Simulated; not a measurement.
Born–Oppenheimer molecular dynamics of C$_{3}$H$_{3}$F$_{2}$N (9 atoms, charge 0, multiplicity 1). It starts at the highest image of a converged band. Of that band: Neighbouring images differ by up to 1.9 eV, so the band resolves the path poorly. A vibrational analysis at the climbing image gives one clearly imaginary mode, 1448i cm⁻¹: a first-order saddle point.

Theory: RKS PBE0-D4/STO-3G.

```yaml
ensemble: NVE (velocity Verlet)
time_step: 0.5 fs
steps_asked: 200
starting_velocities_drawn_for: 300 K
seed: 8569
```

Frames 1 fs apart, positions in Å, forces in eV/Å.

Velocities at 80.0 fs (Å/ps):

```
N 3.61 -4.83 -10.93
C 0.75 16.09 1.53
C -6.91 -6.84 5.62
C -7.68 9.80 -10.10
F 4.06 -5.48 -4.30
F -1.84 2.24 4.83
H -7.13 2.32 39.29
H -34.61 -20.82 28.90
H 114.65 -80.17 108.92
```

```xyz
9
Properties=species:S:1:pos:R:3:forces:R:3 time_fs=80.0 energy_less_start_eV=-2.193 T=2723
N 0.076 -1.442 0.998 0.75 1.25 -1.64
C 0.841 -0.489 0.081 -8.52 -1.18 2.13
C 0.266 0.507 -0.549 -2.44 0.40 -0.35
C -0.393 1.546 -1.002 -1.68 2.77 -1.73
F -0.418 2.806 -0.360 0.06 -1.77 -0.49
F -1.118 1.736 -2.231 1.65 -0.87 2.13
H 0.699 -1.999 1.666 0.11 0.16 -1.24
H -0.336 -2.079 0.248 0.13 -0.35 1.12
H 1.751 -0.245 -0.066 9.95 -0.41 0.06
9
Properties=species:S:1:pos:R:3:forces:R:3 time_fs=81.0 energy_less_start_eV=-3.254 T=3865
N 0.080 -1.446 0.987 0.97 0.99 -0.81
C 0.839 -0.474 0.083 -0.78 -1.13 2.12
C 0.258 0.500 -0.543 -2.49 1.99 -1.36
C -0.402 1.557 -1.013 -0.69 1.26 -0.91
F -0.414 2.800 -0.364 -0.04 -1.37 -0.33
F -1.119 1.738 -2.225 1.38 -0.79 1.69
H 0.692 -1.995 1.699 -0.34 0.61 -1.81
H -0.370 -2.101 0.282 0.26 -0.21 0.86
H 1.904 -0.329 0.044 1.72 -1.35 0.55
9
Properties=species:S:1:pos:R:3:forces:R:3 time_fs=82.0 energy_less_start_eV=-3.184 T=3805
N 0.085 -1.450 0.975 1.02 0.92 -0.25
C 0.836 -0.459 0.087 4.10 -2.49 3.18
C 0.248 0.495 -0.539 -2.51 3.19 -2.15
C -0.410 1.568 -1.025 0.25 -0.09 -0.07
F -0.410 2.794 -0.369 -0.12 -0.89 -0.16
F -1.120 1.739 -2.219 1.04 -0.68 1.13
H 0.681 -1.986 1.714 -0.47 0.79 -1.95
H -0.401 -2.126 0.324 0.31 -0.05 0.51
H 2.075 -0.424 0.159 -3.61 -0.69 -0.24
9
Properties=species:S:1:pos:R:3:forces:R:3 time_fs=83.0 energy_less_start_eV=-2.510 T=3071
N 0.090 -1.453 0.963 0.84 1.06 -0.16
C 0.837 -0.446 0.094 5.15 -3.74 3.93
C 0.236 0.493 -0.536 -2.28 3.68 -2.51
C -0.419 1.580 -1.036 1.07 -1.24 0.72
F -0.406 2.787 -0.374 -0.19 -0.35 0.04
F -1.120 1.741 -2.212 0.61 -0.56 0.46
H 0.667 -1.969 1.711 -0.22 0.66 -1.56
H -0.429 -2.150 0.371 0.30 0.17 0.14
H 2.214 -0.526 0.272 -5.28 0.31 -1.05
9
Properties=species:S:1:pos:R:3:forces:R:3 time_fs=84.0 energy_less_start_eV=-1.843 T=2337
N 0.096 -1.455 0.950 0.39 1.36 -0.57
C 0.841 -0.437 0.104 4.55 -4.17 3.97
C 0.223 0.493 -0.536 -1.72 3.41 -2.39
C -0.427 1.591 -1.047 1.79 -2.18 1.47
F -0.402 2.780 -0.378 -0.24 0.24 0.27
F -1.120 1.742 -2.205 0.12 -0.42 -0.31
H 0.650 -1.946 1.694 0.37 0.24 -0.66
H -0.455 -2.174 0.420 0.27 0.44 -0.20
H 2.304 -0.626 0.374 -5.53 1.09 -1.58
9
Properties=species:S:1:pos:R:3:forces:R:3 time_fs=85.0 energy_less_start_eV=-1.353 T=1797
N 0.102 -1.456 0.937 -0.26 1.69 -1.22
C 0.849 -0.430 0.117 3.39 -3.90 3.46
C 0.207 0.496 -0.537 -0.84 2.51 -1.87
C -0.433 1.600 -1.057 2.38 -2.94 2.13
F -0.398 2.772 -0.383 -0.28 0.85 0.52
F -1.120 1.742 -2.198 -0.39 -0.28 -1.11
H 0.637 -1.921 1.670 1.12 -0.33 0.51
H -0.478 -2.192 0.466 0.24 0.72 -0.48
H 2.340 -0.715 0.462 -5.34 1.67 -1.93
9
Properties=species:S:1:pos:R:3:forces:R:3 time_fs=86.0 energy_less_start_eV=-1.097 T=1516
N 0.108 -1.457 0.924 -0.69 1.76 -1.50
C 0.860 -0.427 0.132 2.14 -3.23 2.65
C 0.192 0.502 -0.540 0.23 1.26 -1.10
C -0.438 1.606 -1.065 2.83 -3.47 2.65
F -0.395 2.766 -0.387 -0.32 1.44 0.78
F -1.120 1.743 -2.192 -0.88 -0.15 -1.88
H 0.635 -1.899 1.651 1.59 -0.73 1.35
H -0.499 -2.204 0.508 0.18 0.95 -0.72
H 2.326 -0.788 0.531 -5.07 2.18 -2.23
9
Properties=species:S:1:pos:R:3:forces:R:3 time_fs=87.0 energy_less_start_eV=-1.133 T=1555
N 0.113 -1.456 0.909 -0.51 1.31 -0.80
C 0.872 -0.426 0.150 0.99 -2.45 1.75
C 0.176 0.508 -0.544 1.38 -0.12 -0.24
C -0.440 1.610 -1.071 3.08 -3.77 2.97
F -0.391 2.760 -0.391 -0.35 1.96 1.01
F -1.121 1.744 -2.187 -1.28 -0.04 -2.51
H 0.648 -1.884 1.645 1.34 -0.66 1.23
H -0.518 -2.207 0.543 0.09 1.07 -0.91
H 2.263 -0.840 0.579 -4.74 2.69 -2.51
9
Properties=species:S:1:pos:R:3:forces:R:3 time_fs=88.0 energy_less_start_eV=-1.440 T=1891
N 0.118 -1.454 0.894 0.19 0.50 0.68
C 0.886 -0.427 0.169 -0.21 -1.63 0.81
C 0.162 0.514 -0.547 2.50 -1.46 0.59
C -0.439 1.611 -1.074 3.10 -3.79 3.04
F -0.388 2.755 -0.394 -0.38 2.38 1.21
F -1.122 1.744 -2.183 -1.54 0.04 -2.92
H 0.673 -1.874 1.649 0.48 -0.26 0.32
H -0.536 -2.200 0.570 -0.06 1.06 -1.01
H 2.155 -0.866 0.603 -4.08 3.15 -2.72
9
Properties=species:S:1:pos:R:3:forces:R:3 time_fs=89.0 energy_less_start_eV=-1.871 T=2359
N 0.124 -1.452 0.880 0.90 -0.31 2.20
C 0.899 -0.430 0.189 -2.15 -0.55 -0.39
C 0.149 0.519 -0.551 3.52 -2.69 1.38
C -0.437 1.609 -1.075 2.86 -3.50 2.82
F -0.385 2.751 -0.397 -0.39 2.65 1.33
F -1.123 1.745 -2.180 -1.62 0.08 -3.05
H 0.702 -1.868 1.657 -0.49 0.07 -0.67
H -0.555 -2.183 0.587 -0.24 0.96 -1.03
H 2.009 -0.863 0.601 -2.38 3.30 -2.61
9
Properties=species:S:1:pos:R:3:forces:R:3 time_fs=90.0 energy_less_start_eV=-1.929 T=2399
N 0.130 -1.450 0.867 1.28 -0.91 3.20
C 0.910 -0.433 0.209 -7.27 1.85 -2.80
C 0.140 0.522 -0.553 4.40 -3.80 2.11
C -0.432 1.604 -1.074 2.36 -2.92 2.34
F -0.382 2.749 -0.399 -0.39 2.73 1.38
F -1.126 1.745 -2.179 -1.51 0.06 -2.89
H 0.727 -1.860 1.658 -1.16 0.15 -1.25
H -0.576 -2.156 0.594 -0.39 0.84 -0.96
H 1.841 -0.828 0.575 2.66 1.99 -1.14
9
Properties=species:S:1:pos:R:3:forces:R:3 time_fs=91.0 energy_less_start_eV=-0.816 T=1196
N 0.136 -1.449 0.856 1.24 -1.27 3.51
C 0.915 -0.434 0.226 -17.57 6.52 -7.27
C 0.134 0.522 -0.554 5.04 -4.66 2.71
C -0.425 1.597 -1.071 1.69 -2.09 1.68
F -0.379 2.748 -0.400 -0.36 2.62 1.34
F -1.130 1.746 -2.179 -1.22 -0.01 -2.48
H 0.741 -1.852 1.648 -1.36 0.00 -1.30
H -0.601 -2.122 0.592 -0.43 0.78 -0.83
H 1.703 -0.777 0.539 12.98 -1.90 2.64
```

Of the whole run (100 fs, mean temperature of the second half 2295 K): The conserved energy stayed within 4.5 meV per atom of its start (net change 0.31 meV per atom), so there is no drift, though single steps change it by up to 46 meV in the whole system, a sign of fast motions only just resolved. The system heated up, since it started high on the potential surface and ran downhill. A run of 0.1 ps of so small a system gives no equilibrium averages. The orbitals stay closed-shell, which can raise the energy where a bond breaks towards radicals; this wasn't checked here. Limits of this set-up: minimal basis.

Time of the run: 5.8 min on 1 thread of Arm Neoverse V1 (shared host), peak memory 0.093 GiB.
